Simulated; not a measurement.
Reaction (atomization): `NCSP` → C• + 6 H• + N• + P• + S•

Calculated with an electronic-structure code (gas phase, PBE0-D4/def2-TZVP geometries, no zero-point term in ΔE). CBS: MP2 limit from def2 TZ/QZ plus the TZ coupled-cluster correction, frozen cores. This one scheme is used for every species, atoms too. Open shells (•) are unrestricted, without spin–orbit coupling. Spin–orbit coupling would lower the free atoms: a little for C, S. One conformer a species, not always the lowest.

| level | ΔE (kcal/mol) |
| --- | --- |
| MP2/CBS(def2) | 777.8 |
| CCSD/CBS(def2) | 760.4 |

(1) What does CCSD(T)/CBS give? (An estimate is asked.)

(2) What do rigid-rotor, harmonic-oscillator terms from PBE0-D4/def2-TZVP frequencies (298.15 K, 1 bar) make of the CCSD(T)/CBS value? (An estimate is asked.)

Largest T1 diagnostic among the species: 0.012.

Answers

(1) The program gave: +773.9 kcal/mol. The listed levels differ from it by 3.9, -13.5 kcal/mol.

(2) Computed: ΔZPE = -47.2 kcal/mol, ΔH = +737.0 kcal/mol, ΔS = 1004 J/(mol·K), ΔG = +665.5 kcal/mol. Open shells count their whole term as degenerate.

From PBE to PBE0 (25 % exact exchange), in def2-TZVPP and without D4, ΔE moves by −16.1 kcal/mol: exact exchange takes away binding that semilocal exchange gives to molecules. Leaving LDA and LC-ωPBE aside and taking each functional with its dispersion term where it has one, the values, not all of them listed here, spread over 41.6 kcal/mol, from BHLYP-D4 to PBE-D4. LDA lies +110.3 kcal/mol from PBE without D4, its usual overbinding. In def2-TZVPP, CCSD(T) changes the Hartree–Fock value by +224.5 kcal/mol (the triples alone add +13.5 kcal/mol) and MP2 changes it by +228.4 kcal/mol; breaking electron pairs costs correlation energy, which Hartree–Fock lacks.

For atomizations the MP2-based limit and the directly extrapolated one differ by several kJ/mol either way, and by 10 to 25 for some Ge, Se and Sn compounds, so smaller differences from it don't rank the levels.

Wall-clock times of runs on species here (10 atoms): PBE-D4/def2-TZVPP single point, 3.8 s; LC-wPBE/def2-TZVPP single point, 3.9 s; PBE0-D4/def2-TZVPP single point, 4.5 s; PBE0-D4/def2-TZVP relaxation, 50 s; CCSD(T)/def2-TZVPP single point, 2.3 min; PBE0-D4/def2-TZVP vibrational analysis, 3.3 min. They ran on 2 threads of Arm Neoverse V1. The hosts were shared, and the program was a development build.
